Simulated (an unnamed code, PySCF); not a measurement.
Molecule: sum formula BNH3 (charge 0, doublet). It need not be the lowest isomer of its formula. 
Geometry from a B3LYP-D3(BJ)/def2-TZVP (unnamed code) optimisation:
SMILES: [BH]N
```xyz
5

B     -0.8557    -0.0049    -0.0224
N      0.5158    -0.1008     0.0086
H     -1.4780     1.0104     0.0090
H      1.1355     0.6983     0.0620
H      1.0102    -0.9785    -0.0196
```
Charge 0, spin multiplicity 2.


Wanted: enthalpy of formation at 298 K (from the atomisation energy, B3LYP-D3(BJ)/def2-TZVP harmonic zero-point and thermal terms from PySCF, and the atoms' enthalpies of formation in the G2/97 table, which holds older values for B and Si; no spin-orbit terms, and no core term in the frozen-core levels), in kcal/mol. Cores are frozen in the correlated levels unless marked. Open shells are spin-unrestricted. No spin-orbit coupling. No relativistic terms. The coupled-cluster limit lacks core correlation, which all-electron functionals hold. CBS marks a two-point X^-3 extrapolation of the correlation energy; Hartree-Fock from the larger set.

| level | program | enthalpy of formation at 298 K (kcal/mol) |
|---|---|---|
| BLYP-D4/def2-TZVPD | unnamed code + dftd4 | 27.6 |
| PBE0/6-31G* | unnamed code | 36.7 |
| PBE0-D3(BJ)/def2-TZVPD | unnamed code + dftd3 | 30.6 |
| PBE0/def2-QZVPP | unnamed code | 30.4 |
| PW6B95-D4/def2-TZVPD | PySCF + dftd4 | 32.0 |
| LC-wPBE/def2-TZVPD | unnamed code | 31.8 |
| MP2/CBS(cc-pVTZ,cc-pVQZ) | unnamed code | 30.8 |
| RI-MP2/def2-QZVPP | unnamed code | 35.0 |
| SCS-MP2/cc-pVTZ | unnamed code | 41.3 |
| CCSD(T)/CBS(def2-TZVPPD,def2-QZVPPD) | unnamed code | 36.7 |
